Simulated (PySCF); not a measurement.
Predicted microwave data (PBE0-D3(BJ)/def2-SVP geometry optimisation, gas phase in PySCF) for one isomer of C5H11Cl:

```
Rotational constants : A = 6526, B = 1048, C = 954.9 MHz
Dipole components    : |μa| = 0.99 D, |μb| = 1.59 D, |μc| = 0.37 D
Inertial defect      : -30.23 u·Å²
κ                    : -0.97
```

Question: Which candidate fits, each taken in the one conformer that was computed?
A. `[CH3:1][CH2:2][CH2:3][CH2:4][CH2:5][Cl:6]` with C1–C2–C3–C4 179°, C2–C3–C4–C5 178°, C3–C4–C5–Cl6 -65° (1-chloropentane)
B. `[CH3:1][CH2:2][C:3]([CH3:4])([CH3:5])[Cl:6]` with C1–C2–C3–C4 179°
C. `[CH3:1][CH:2]([CH3:3])[C@H:4]([CH3:5])[Cl:6]` with C1–C2–C4–C5 -178° (2-chloro-3-methylbutane)
D. `[CH3:1][CH2:2][CH:3]([Cl:4])[CH2:5][CH3:6]` with C1–C2–C3–Cl4 -62°, C2–C3–C5–C6 -176°
E. `[CH3:1][CH2:2][C@H:3]([CH3:4])[CH2:5][Cl:6]` with C1–C2–C3–C4 -168°, C2–C3–C5–Cl6 -172° (1-chloro-2-methylbutane)

Answer: A. It is CCCCCCl, a near-prolate asymmetric top, point group C1. The candidates at the same level (rigid rotor, commonest isotopes):

| SMILES | A (MHz) | B (MHz) | C (MHz) | μa (D) | μb (D) | μc (D) | Δ (u·Å²) | point group | rotor |
| --- | --- | --- | --- | --- | --- | --- | --- | --- | --- |
| CCCCCCl | 6526 | 1048 | 954.9 | 0.99 | 1.59 | 0.37 | -30.23 | C1 | near-prolate asymmetric top |
| CC[C@H](C)CCl | 4494 | 1507 | 1208 | 1.99 | 0.01 | 0.47 | -29.44 | C1 | asymmetric top |
| CC(C)[C@H](C)Cl | 3756 | 2119 | 1447 | 1.73 | 0.99 | 0.30 | -23.90 | C1 | asymmetric top |
| CCC(C)(C)Cl | 3041 | 2404 | 1936 | 0.93 | 1.80 | 0.00 | -115.43 | C1 | asymmetric top |
| CCC(Cl)CC | 3907 | 1884 | 1377 | 0.00 | 1.93 | 0.21 | -30.67 | Cs | asymmetric top |

`CC[C@H](C)CCl` has B 44 % too high; `CCC(C)(C)Cl` has B 129 % too high; `CCC(Cl)CC` has B 80 % too high; `CC(C)[C@H](C)Cl` has B 102 % too high. No structure here is proved a minimum.

Timing: 5 timed runs behind this (PBE0-D3(BJ)/def2-SVP geometry optimisation; inputs of 17 atoms) needed 30 to 64 s of wall time each (median 37 s), on one thread of various Arm Neoverse and Intel Xeon processors. The hosts were shared with other jobs.
